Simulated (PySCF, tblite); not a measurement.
# C₄H₆O: bond homolysis, part 2 of 4

tblite 0.8.0 and PySCF 2.14.0. Atoms count from 0. Earlier steps stand in the parts before.

### 11 Harmonic vibrations with GFN2-xTB

What the job is given:

```
{"job": {"kind": "ir", "xc": "GFN2-xTB", "basis": "xTB"}, "charge": 0, "multiplicity": 2}
C      2.179767     0.434603     0.626958
C      1.089450     0.062199     0.043741
C     -0.027853    -0.307690    -0.518004
C     -1.335797    -0.434568     0.223749
O     -2.391725    -0.796858    -0.447119
H      2.862910    -0.275170     1.066003
H      2.469178     1.472109     0.683170
H     -0.068251    -0.546416    -1.571942
H     -1.521715     0.527039     0.773190
H     -1.171257    -1.117296     1.100197
```

Standard output:

```text
mode    cm-1     km/mol
  1      49.5     27.99
  2     150.5      2.84
  3     304.7      3.83
  4     409.5     25.43
  5     443.8     11.05
  6     514.0     81.72
  7     518.3      3.20
  8     838.0     53.17
  9     842.1     11.26
 10     937.4      3.29
 11     986.3      9.47
 12    1066.0      0.88
 13    1114.9      4.91
 14    1197.0     11.10
 15    1215.3     85.93
 16    1288.0      6.06
 17    1324.9     89.89
 18    1413.5      0.88
 19    2059.9    448.11
 20    2509.6     17.43
 21    2613.4     22.03
 22    3059.3      1.62
 23    3071.3      1.47
 24    3076.8      4.56
ZPE 185.445  H(298)-E 203.820  G(298)-E 108.271 kJ/mol  S 320.47 J/(mol K)
```

The strongest bands and the atoms that carry them (share of the mass-weighted mode):

| cm⁻¹ | km/mol | atoms |
| --- | --- | --- |
| 50 | 28.0 | O4 30 %, C2 16 %, C3 12 %, H9 12 % |
| 410 | 25.4 | O4 32 %, C1 22 %, C3 20 % |
| 514 | 81.7 | C3 33 %, H9 18 %, H8 16 % |
| 838 | 53.2 | H5 38 %, H6 37 %, C0 21 % |
| 1215 | 85.9 | H8 40 %, H9 38 % |
| 1325 | 89.9 | C3 26 %, O4 24 %, H8 20 %, H9 19 % |
| 2060 | 448.1 | C1 68 %, C0 17 %, C2 14 % |
| 2613 | 22.0 | H8 49 %, H9 47 % |

### 12 Optimising the geometry at PBE0-D3(BJ)/def2-SVP

This step treats C₄H₅O radical, labelled `C=C=CC[O]` (the label fixes atoms and charge, not where charge and spin sit).

Settings changed since step 11:

```diff
@@ -1,2 +1,2 @@
-{"job": {"kind": "ir", "xc": "GFN2-xTB", "basis": "xTB"}, "charge": 0, "multiplicity": 2}
+{"job": {"xc": "PBE0", "basis": "def2-SVP", "d3": "d3bj", "grid": 1, "kind": "geom"}, "charge": 0, "multiplicity": 2}
 C      2.179767     0.434603     0.626958
```

Standard output:

```text
step   0  E = -230.07455495  max force = 0.023238
step   1  E = -230.07693290  max force = 0.002666
step   2  E = -230.07699280  max force = 0.000400
step   3  E = -230.07704056  max force = 0.001218
step   4  E = -230.07706292  max force = 0.000403
step   5  E = -230.07708682  max force = 0.001240
step   6  E = -230.07712205  max force = 0.002083
step   7  E = -230.07721492  max force = 0.002618
step   8  E = -230.07799319  max force = 0.003637
step   9  E = -230.07811526  max force = 0.001548
step  10  E = -230.07817972  max force = 0.001019
step  11  E = -230.07819311  max force = 0.000527
step  12  E = -230.07818541  max force = 0.000721
step  13  E = -230.07819443  max force = 0.000393
optimisation converged
```

Run time: 56 s. Hardware: 1 thread of Arm Neoverse V2, shared host.

The steps of the relaxation:

| step | energy from step 0 (eV) | largest force component (eV/Å) |
| --- | --- | --- |
| 0 | 0.0000 | 1.1949 |
| 1 | -0.0647 | 0.1371 |
| 2 | -0.0663 | 0.0206 |
| 3 | -0.0676 | 0.0626 |
| 4 | -0.0682 | 0.0207 |
| 5 | -0.0689 | 0.0638 |
| 6 | -0.0699 | 0.1071 |
| 7 | -0.0724 | 0.1346 |
| 8 | -0.0936 | 0.1870 |
| 9 | -0.0969 | 0.0796 |
| 10 | -0.0986 | 0.0524 |
| 11 | -0.0990 | 0.0271 |
| 12 | -0.0988 | 0.0371 |
| 13 | -0.0990 | 0.0202 |

Close pairs (by a distance rule), those that changed most:

| bond | before (Å) | after (Å) | change (Å) |
| --- | --- | --- | --- |
| C3–O4 | 1.302 | 1.347 | +0.045 |
| C0–H6 | 1.079 | 1.095 | +0.017 |
| C0–H5 | 1.079 | 1.095 | +0.017 |
| C0–C1 | 1.291 | 1.308 | +0.017 |
| C2–H7 | 1.081 | 1.097 | +0.016 |
| C3–H8 | 1.123 | 1.112 | -0.011 |
| C1–C2 | 1.304 | 1.309 | +0.005 |
| C3–H9 | 1.123 | 1.122 | -0.001 |

The next job starts from the end point, and lists it.

| at the end point | value |
| --- | --- |
| point group (found at 0.08 Å tolerance) | C1 |
| rotational constants (GHz, main isotopes) | 24.589, 2.313, 2.275 |
| dipole moment (D) | 2.00 |
| ⟨S²⟩ | 0.754 |

### 13 Single point (C₄H₅O radical, C=C=CC[O]): M06-2X/def2-TZVP

Geometry: PBE0-D3(BJ)/def2-SVP.

What the job is given:

```
{"job": {"kind": "sp", "xc": "M06-2X", "basis": "def2-TZVP", "grid": 3}, "charge": 0, "multiplicity": 2}
C      2.273485     0.362056     0.382256
C      1.098048    -0.039399    -0.027304
C     -0.089065    -0.430728    -0.416136
C     -1.336257    -0.266860     0.419534
O     -2.412441     0.223173    -0.225800
H      2.937799    -0.303348     0.944000
H      2.632049     1.374977     0.168965
H     -0.221501    -0.895745    -1.401240
H     -1.122595     0.276042     1.366153
H     -1.676030    -1.276257     0.771189
```

Standard output:

```text
coarse grid: 38264 points
cycle   1  E = -230.2128510819  dE =  9.203e-01  |g| = 6.473e-01  |ddm| = 1.784e+00
cycle   2  E = -226.0945368289  dE =  4.118e+00  |g| = 2.370e+00  |ddm| = 3.017e+00
cycle   3  E = -230.4056683258  dE = -4.311e+00  |g| = 2.383e-01  |ddm| = 2.845e+00
cycle   4  E = -230.4521402040  dE = -4.647e-02  |g| = 2.122e-01  |ddm| = 5.179e-01
cycle   5  E = -230.4754057768  dE = -2.327e-02  |g| = 1.496e-01  |ddm| = 2.311e-01
cycle   6  E = -230.4838480370  dE = -8.442e-03  |g| = 1.183e-01  |ddm| = 2.199e-01
cycle   7  E = -230.4947659165  dE = -1.092e-02  |g| = 3.768e-02  |ddm| = 3.658e-01
cycle   8  E = -230.4959232250  dE = -1.157e-03  |g| = 1.867e-02  |ddm| = 1.697e-01
cycle   9  E = -230.4961009977  dE = -1.778e-04  |g| = 4.003e-03  |ddm| = 4.498e-02
cycle  10  E = -230.4961493717  dE = -4.837e-05  |g| = 3.212e-03  |ddm| = 1.153e-02
cycle  11  E = -230.4961894462  dE = -4.007e-05  |g| = 2.142e-03  |ddm| = 1.405e-02
cycle  12  E = -230.4962135427  dE = -2.410e-05  |g| = 1.972e-03  |ddm| = 7.814e-03
cycle  13  E = -230.4962392187  dE = -2.568e-05  |g| = 1.768e-03  |ddm| = 8.589e-03
cycle  14  E = -230.4963058554  dE = -6.664e-05  |g| = 1.499e-03  |ddm| = 2.516e-02
cycle  15  E = -230.4963693267  dE = -6.347e-05  |g| = 1.213e-03  |ddm| = 2.964e-02
cycle  16  E = -230.4964242429  dE = -5.492e-05  |g| = 9.140e-04  |ddm| = 3.722e-02
cycle  17  E = -230.4964422198  dE = -1.798e-05  |g| = 5.926e-04  |ddm| = 1.978e-02
cycle  18  E = -230.4964523131  dE = -1.009e-05  |g| = 4.057e-04  |ddm| = 2.149e-02
cycle  19  E = -230.4964537515  dE = -1.438e-06  |g| = 1.506e-04  |ddm| = 8.445e-03
final grid: 119600 points
cycle  20  E = -230.4975194993  dE = -7.122e-06  |g| = 8.853e-04  |ddm| = 1.403e-02
cycle  21  E = -230.4975196050  dE = -1.057e-07  |g| = 8.937e-04  |ddm| = 1.405e-03
cycle  22  E = -230.4975198919  dE = -2.869e-07  |g| = 1.082e-04  |ddm| = 7.893e-04
cycle  23  E = -230.4975199016  dE = -9.744e-09  |g| = 6.041e-05  |ddm| = 2.207e-04
converged SCF energy = -230.4975199016
```

Wall time 28 s (1 thread of Arm Neoverse V2, shared host).

### 14 Relaxing the molecule with GFN2-xTB

This step treats C₄H₅O radical, labelled `C=C=C[CH]O` (the label fixes atoms and charge, not where charge and spin sit).

What the job is given:

```
{"job": {"kind": "relax", "xc": "GFN2-xTB", "basis": "xTB"}, "charge": 0, "multiplicity": 2}
C      2.195200     0.591400     0.563700
C      1.086300     0.059300     0.054600
C      0.022200    -0.505800    -0.391400
C     -1.333800    -0.449400     0.279100
O     -2.334700     0.100000    -0.491500
H      2.851000     0.027900     1.200800
H      2.439300     1.644700     0.339900
H      0.044700    -0.992800    -1.364700
H     -1.650000    -1.502200     0.508600
H     -2.060200     0.995500    -0.719700
```

Standard output:

```text
step      E/eV     max force
  0    -408.30167    2.999
  1    -408.35620    4.576
  2    -408.47652    0.863
  3    -408.50282    0.465
  4    -408.52517    0.363
  5    -408.53378    0.451
  6    -408.54959    0.445
  7    -408.55875    0.328
  8    -408.56488    0.208
  9    -408.57006    0.206
 10    -408.57520    0.207
 11    -408.57883    0.184
 12    -408.58112    0.116
 13    -408.58320    0.156
 14    -408.58654    0.221
 15    -408.59119    0.249
 16    -408.59674    0.222
 17    -408.60319    0.271
 18    -408.61387    0.439
 19    -408.63254    0.658
 20    -408.66389    0.917
 21    -408.72868    0.982
 22    -408.72681    1.515
 23    -408.51082    2.319
 24    -408.83874    0.627
 25    -408.85651    0.601
 26    -408.87521    0.425
 27    -408.92677    0.729
 28    -408.97434    1.026
 29    -409.05201    1.026
 30    -409.09622    0.824
 31    -409.11818    1.245
 32    -409.15187    1.151
 33    -409.18481    0.745
 34    -409.20744    0.448
 35    -409.22528    0.382
 36    -409.24212    0.321
 37    -409.25599    0.333
 38    -409.26895    0.263
 39    -409.27813    0.350
 40    -409.28844    0.386
 41    -409.29921    0.390
 42    -409.30842    0.417
 43    -409.32063    0.400
 44    -409.33214    0.418
 45    -409.34580    0.375
 46    -409.36135    0.411
 47    -409.37880    0.405
 48    -409.38367    0.685
 49    -409.39964    0.332
 50    -409.40692    0.364
 51    -409.41217    0.226
 52    -409.41468    0.204
 53    -409.41799    0.177
 54    -409.42191    0.213
 55    -409.42529    0.172
 56    -409.42737    0.137
 57    -409.42907    0.144
 58    -409.43161    0.162
 59    -409.43471    0.200
 60    -409.43680    0.176
 61    -409.43753    0.056
 62    -409.43770    0.025
 63    -409.43775    0.021
 64    -409.43780    0.022
 65    -409.43784    0.020
 66    -409.43785    0.008
```

Along the way: (not every step is listed) (the energy doesn't fall at every step)

| step | energy from step 0 (eV) | largest force (eV/Å) |
| --- | --- | --- |
| 0 | 0.0000 | 2.9991 |
| 1 | -0.0545 | 4.5755 |
| 2 | -0.1748 | 0.8628 |
| 3 | -0.2011 | 0.4652 |
| 4 | -0.2235 | 0.3628 |
| 5 | -0.2321 | 0.4515 |
| 6 | -0.2479 | 0.4450 |
| 7 | -0.2571 | 0.3283 |
| 8 | -0.2632 | 0.2083 |
| 13 | -0.2815 | 0.1557 |
| 18 | -0.3122 | 0.4389 |
| 23 | -0.2092 | 2.3190 |
| 28 | -0.6727 | 1.0262 |
| 33 | -0.8831 | 0.7451 |
| 38 | -0.9673 | 0.2629 |
| 43 | -1.0190 | 0.4003 |
| 48 | -1.0820 | 0.6853 |
| 53 | -1.1163 | 0.1770 |
| 58 | -1.1299 | 0.1615 |
| 61 | -1.1359 | 0.0559 |
| 62 | -1.1360 | 0.0247 |
| 63 | -1.1361 | 0.0205 |
| 64 | -1.1361 | 0.0222 |
| 65 | -1.1362 | 0.0198 |
| 66 | -1.1362 | 0.0085 |

Distances of close pairs at the start and the end, largest changes first:

| bond | before (Å) | after (Å) | change (Å) |
| --- | --- | --- | --- |
| C2–C3 | 1.514 | 1.380 | -0.134 |
| C1–C2 | 1.285 | 1.343 | +0.058 |
| C3–H8 | 1.123 | 1.076 | -0.047 |
| C0–C1 | 1.331 | 1.289 | -0.042 |
| C0–H6 | 1.104 | 1.084 | -0.020 |
| C3–O4 | 1.377 | 1.359 | -0.018 |
| C0–H5 | 1.074 | 1.084 | +0.010 |
| O4–H9 | 0.964 | 0.966 | +0.002 |

The final coordinates are the input of the step that follows.

### 15 Vibrational analysis with GFN2-xTB

What the job is given:

```
{"job": {"kind": "ir", "xc": "GFN2-xTB", "basis": "xTB"}, "charge": 0, "multiplicity": 2}
C      2.250484     0.335672     0.663800
C      1.102573     0.157548     0.105669
C     -0.082294    -0.031596    -0.497726
C     -1.282851    -0.231242     0.152131
O     -2.470497    -0.420519    -0.480799
H      2.913987    -0.486143     0.905883
H      2.624672     1.317691     0.928335
H     -0.088000    -0.025166    -1.585075
H     -1.372260    -0.252898     1.224178
H     -2.335974    -0.394656    -1.436943
```

Standard output:

```text
mode    cm-1     km/mol
  1     130.6      3.94
  2     152.8      1.31
  3     241.6      0.68
  4     395.6      6.51
  5     431.4     81.75
  6     466.4     52.11
  7     528.2      0.86
  8     656.7     28.35
  9     855.2     33.44
 10     876.1     36.61
 11     955.7      0.03
 12    1040.4    144.72
 13    1097.8    127.89
 14    1173.4     42.83
 15    1234.4     12.31
 16    1291.0     91.22
 17    1399.6     52.91
 18    1503.9    200.96
 19    1970.9     64.81
 20    2978.0     25.18
 21    2988.4     39.68
 22    3000.0     55.22
 23    3129.7     23.66
 24    3500.4     11.06
ZPE 191.391  H(298)-E 209.905  G(298)-E 114.495 kJ/mol  S 320.01 J/(mol K)
```

Which atoms move in the most intense modes:

| cm⁻¹ | km/mol | atoms |
| --- | --- | --- |
| 431 | 81.8 | H9 47 %, H5 19 %, H6 19 % |
| 1040 | 144.7 | C2 27 %, H9 19 %, O4 14 %, C3 13 % |
| 1098 | 127.9 | H7 31 %, C2 17 %, O4 12 %, H8 10 % |
| 1291 | 91.2 | H7 36 %, H9 25 %, C2 13 % |
| 1400 | 52.9 | H6 38 %, H5 38 %, C0 11 % |
| 1504 | 201.0 | C3 48 %, C2 31 % |
| 1971 | 64.8 | C1 67 %, C0 24 % |
| 3000 | 55.2 | H5 48 %, H6 47 % |

### 16 Geometry optimisation at PBE0-D3(BJ)/def2-SVP

This step treats C₄H₅O radical, labelled `C=C=C[CH]O` (the label fixes atoms and charge, not where charge and spin sit).

Settings changed since step 15:

```diff
@@ -1,2 +1,2 @@
-{"job": {"kind": "ir", "xc": "GFN2-xTB", "basis": "xTB"}, "charge": 0, "multiplicity": 2}
+{"job": {"xc": "PBE0", "basis": "def2-SVP", "d3": "d3bj", "grid": 1, "kind": "geom"}, "charge": 0, "multiplicity": 2}
 C      2.250484     0.335672     0.663800
```

Standard output:

```text
step   0  E = -230.11198378  max force = 0.020054
step   1  E = -230.11348234  max force = 0.002879
step   2  E = -230.11349768  max force = 0.000416
step   3  E = -230.11349692  max force = 0.001782
step   4  E = -230.11350594  max force = 0.000638
step   5  E = -230.11351334  max force = 0.000773
step   6  E = -230.11351585  max force = 0.000596
step   7  E = -230.11351690  max force = 0.000057
optimisation converged
```

It took 25 s on 1 thread of Arm Neoverse V2, shared host.

Along the way:

| step | energy from step 0 (eV) | largest force component (eV/Å) |
| --- | --- | --- |
| 0 | 0.0000 | 1.0312 |
| 1 | -0.0408 | 0.1480 |
| 2 | -0.0412 | 0.0214 |
| 3 | -0.0412 | 0.0916 |
| 4 | -0.0414 | 0.0328 |
| 5 | -0.0416 | 0.0397 |
| 6 | -0.0417 | 0.0306 |
| 7 | -0.0417 | 0.0029 |

Distances of close pairs at the start and the end, largest changes first:

| bond | before (Å) | after (Å) | change (Å) |
| --- | --- | --- | --- |
| C0–H5 | 1.084 | 1.100 | +0.017 |
| C0–H6 | 1.084 | 1.100 | +0.017 |
| C0–C1 | 1.289 | 1.305 | +0.016 |
| C3–H8 | 1.076 | 1.091 | +0.015 |
| C2–C3 | 1.380 | 1.394 | +0.014 |
| C2–H7 | 1.087 | 1.101 | +0.014 |
| C3–O4 | 1.359 | 1.345 | -0.014 |
| C1–C2 | 1.343 | 1.354 | +0.011 |

The next job starts from the end point, and lists it.

| at the end point | value |
| --- | --- |
| point group (found at 0.08 Å tolerance) | Cs |
| rotational constants (GHz, main isotopes) | 39.193, 2.176, 2.091 |
| dipole moment (D) | 1.18 |
| ⟨S²⟩ | 0.785 |

### 17 Single point (C₄H₅O radical, C=C=C[CH]O): M06-2X/def2-TZVP

Geometry: PBE0-D3(BJ)/def2-SVP.

What the job is given:

```
{"job": {"kind": "sp", "xc": "M06-2X", "basis": "def2-TZVP", "grid": 3}, "charge": 0, "multiplicity": 2}
C      2.203205     0.405348     0.831465
C      1.096978     0.194208     0.172660
C     -0.048699    -0.032862    -0.511888
C     -1.302983    -0.285368     0.041126
O     -2.416141    -0.503715    -0.682327
H      2.875200    -0.416084     1.121979
H      2.520834     1.415171     1.131457
H      0.023351    -0.014773    -1.610729
H     -1.477040    -0.323690     1.117620
H     -2.204159    -0.457612    -1.622211
```

Standard output:

```text
coarse grid: 38264 points
cycle   1  E = -230.4732588647  dE =  8.394e-01  |g| = 3.606e-01  |ddm| = 1.858e+00
cycle   2  E = -230.4769203585  dE = -3.661e-03  |g| = 3.892e-01  |ddm| = 1.186e+00
cycle   3  E = -230.5281419748  dE = -5.122e-02  |g| = 4.938e-02  |ddm| = 5.113e-01
cycle   4  E = -230.5293549588  dE = -1.213e-03  |g| = 2.067e-02  |ddm| = 6.807e-02
cycle   5  E = -230.5296818606  dE = -3.269e-04  |g| = 9.670e-03  |ddm| = 2.781e-02
cycle   6  E = -230.5297777325  dE = -9.587e-05  |g| = 5.049e-03  |ddm| = 1.484e-02
cycle   7  E = -230.5298169579  dE = -3.923e-05  |g| = 2.153e-03  |ddm| = 1.030e-02
cycle   8  E = -230.5298260988  dE = -9.141e-06  |g| = 7.757e-04  |ddm| = 6.399e-03
final grid: 119600 points
cycle   9  E = -230.5306532187  dE = -6.197e-06  |g| = 1.323e-03  |ddm| = 1.276e-02
cycle  10  E = -230.5306534892  dE = -2.705e-07  |g| = 1.333e-03  |ddm| = 2.036e-03
cycle  11  E = -230.5306543115  dE = -8.223e-07  |g| = 2.049e-04  |ddm| = 8.850e-04
cycle  12  E = -230.5306543807  dE = -6.919e-08  |g| = 1.772e-04  |ddm| = 4.862e-04
cycle  13  E = -230.5306544211  dE = -4.039e-08  |g| = 6.080e-05  |ddm| = 3.120e-04
cycle  14  E = -230.5306544354  dE = -1.437e-08  |g| = 3.258e-05  |ddm| = 2.764e-04
cycle  15  E = -230.5306544370  dE = -1.631e-09  |g| = 1.465e-05  |ddm| = 7.826e-05
converged SCF energy = -230.5306544370
```

Run time: 26 s. Hardware: 1 thread of Arm Neoverse V2, shared host.

### 18 Optimising the geometry at PBE0-D3(BJ)/def2-SVP

This step treats C₃H₃ radical, labelled `[CH]=C=C` (the label fixes atoms and charge, not where charge and spin sit).

What the job is given:

```
{"job": {"xc": "PBE0", "basis": "def2-SVP", "d3": "d3bj", "grid": 1, "kind": "geom"}, "charge": 0, "multiplicity": 2}
C      2.221268     0.633504     0.607369
C      1.234192     0.008950    -0.073311
C      0.343176    -0.554321    -0.686263
H      2.838851     0.089203     1.298554
H      2.405596     1.683124     0.466563
H     -0.422073    -1.039683    -1.213276
```

Standard output:

```text
step   0  E = -115.77024898  max force = 0.015784
step   1  E = -115.77184919  max force = 0.002630
step   2  E = -115.77185838  max force = 0.000043
optimisation converged
```

Run time: 2.6 s. Hardware: 1 thread of Arm Neoverse V2, shared host.

The steps of the relaxation:

| step | energy from step 0 (eV) | largest force component (eV/Å) |
| --- | --- | --- |
| 0 | 0.0000 | 0.8116 |
| 1 | -0.0435 | 0.1352 |
| 2 | -0.0438 | 0.0022 |

Distances of close pairs at the start and the end, largest changes first:

| bond | before (Å) | after (Å) | change (Å) |
| --- | --- | --- | --- |
| C2–H5 | 1.048 | 1.074 | +0.026 |
| C0–C1 | 1.352 | 1.370 | +0.018 |
| C0–H3 | 1.075 | 1.093 | +0.018 |
| C0–H4 | 1.075 | 1.093 | +0.018 |
| C1–C2 | 1.219 | 1.232 | +0.013 |

Final coordinates:

| atom | x (Å) | y (Å) | z (Å) |
| --- | --- | --- | --- |
| C0 | 2.2334 | 0.6392 | 0.6109 |
| C1 | 1.2298 | 0.0063 | -0.0749 |
| C2 | 0.3273 | -0.5625 | -0.6911 |
| H3 | 2.8636 | 0.0891 | 1.3146 |
| H4 | 2.4226 | 1.7063 | 0.4679 |
| H5 | -0.4580 | -1.0591 | -1.2299 |

| at the end point | value |
| --- | --- |
| point group (found at 0.08 Å tolerance) | C2v |
| rotational constants (GHz, main isotopes) | 284.4, 9.473, 9.167 |
| dipole moment (D) | 0.09 |
| ⟨S²⟩ | 0.780 |

### 19 Relaxing the molecule with GFN2-xTB

This step treats CH3O radical, labelled `[CH2]O` (the label fixes atoms and charge, not where charge and spin sit).

What the job is given:

```
{"job": {"kind": "relax", "xc": "GFN2-xTB", "basis": "xTB"}, "charge": 0, "multiplicity": 2}
C     -1.315100    -0.470100     0.294400
O     -2.342200     0.112500    -0.525800
H     -1.208500     0.039800     1.278700
H     -1.661500    -1.480800     0.489200
H     -2.054100     0.994300    -0.713700
```

Standard output:

```text
step      E/eV     max force
  0    -207.46833    3.043
  1    -207.64515    1.569
  2    -207.71380    0.932
  3    -207.75792    0.648
  4    -207.79771    0.270
  5    -207.80312    0.230
  6    -207.80507    0.205
  7    -207.80949    0.188
  8    -207.81140    0.135
  9    -207.81227    0.082
 10    -207.81300    0.110
 11    -207.81417    0.124
 12    -207.81523    0.142
 13    -207.81598    0.112
 14    -207.81645    0.066
 15    -207.81677    0.068
 16    -207.81699    0.050
 17    -207.81716    0.047
 18    -207.81732    0.034
 19    -207.81746    0.027
 20    -207.81754    0.021
 21    -207.81756    0.010
 22    -207.81757    0.007
```

Step by step:

| step | energy from step 0 (eV) | largest force (eV/Å) |
| --- | --- | --- |
| 0 | 0.0000 | 3.0433 |
| 1 | -0.1768 | 1.5691 |
| 2 | -0.2455 | 0.9322 |
| 3 | -0.2896 | 0.6479 |
| 4 | -0.3294 | 0.2696 |
| 5 | -0.3348 | 0.2298 |
| 6 | -0.3367 | 0.2048 |
| 7 | -0.3412 | 0.1880 |
| 8 | -0.3431 | 0.1349 |
| 9 | -0.3439 | 0.0815 |
| 10 | -0.3447 | 0.1104 |
| 11 | -0.3458 | 0.1238 |
| 12 | -0.3469 | 0.1417 |
| 13 | -0.3476 | 0.1117 |
| 14 | -0.3481 | 0.0658 |
| 15 | -0.3484 | 0.0682 |
| 16 | -0.3487 | 0.0497 |
| 17 | -0.3488 | 0.0473 |
| 18 | -0.3490 | 0.0337 |
| 19 | -0.3491 | 0.0275 |
| 20 | -0.3492 | 0.0208 |
| 21 | -0.3492 | 0.0102 |
| 22 | -0.3492 | 0.0075 |

Close pairs (by a distance rule), those that changed most:

| bond | before (Å) | after (Å) | change (Å) |
| --- | --- | --- | --- |
| C0–O1 | 1.438 | 1.365 | -0.073 |
| C0–H2 | 1.114 | 1.074 | -0.040 |
| O1–H4 | 0.947 | 0.963 | +0.016 |
| C0–H3 | 1.086 | 1.071 | -0.015 |

The next job starts from the end point, and lists it.

### 20 Vibrational analysis with GFN2-xTB

What the job is given:

```
{"job": {"kind": "ir", "xc": "GFN2-xTB", "basis": "xTB"}, "charge": 0, "multiplicity": 2}
C     -1.487414    -0.489479     0.379193
O     -2.222255     0.081514    -0.619430
H     -1.134720     0.111296     1.196490
H     -1.645505    -1.542788     0.488623
H     -2.091546     1.035167    -0.622028
```

Standard output:

```text
mode    cm-1     km/mol
  1     387.1     18.02
  2     491.7    169.47
  3     994.4     38.94
  4    1243.0      9.59
  5    1254.1    124.83
  6    1384.0     26.24
  7    3106.6     38.68
  8    3185.2     25.83
  9    3553.2     17.30
ZPE 93.304  H(298)-E 104.863  G(298)-E 32.767 kJ/mol  S 241.81 J/(mol K)
```

Which atoms move in the most intense modes:

| cm⁻¹ | km/mol | atoms |
| --- | --- | --- |
| 387 | 18.0 | H2 46 %, H4 33 %, C0 13 % |
| 492 | 169.5 | H3 52 %, H4 32 %, C0 11 % |
| 994 | 38.9 | H3 37 %, H4 30 %, H2 25 % |
| 1254 | 124.8 | O1 36 %, H2 25 %, C0 21 %, H4 18 % |
| 1384 | 26.2 | H2 39 %, H3 38 %, C0 20 % |
| 3107 | 38.7 | H2 82 %, H3 13 % |
| 3185 | 25.8 | H3 80 %, H2 11 % |
| 3553 | 17.3 | H4 94 % |

(Part 2 of 4 ends here.)
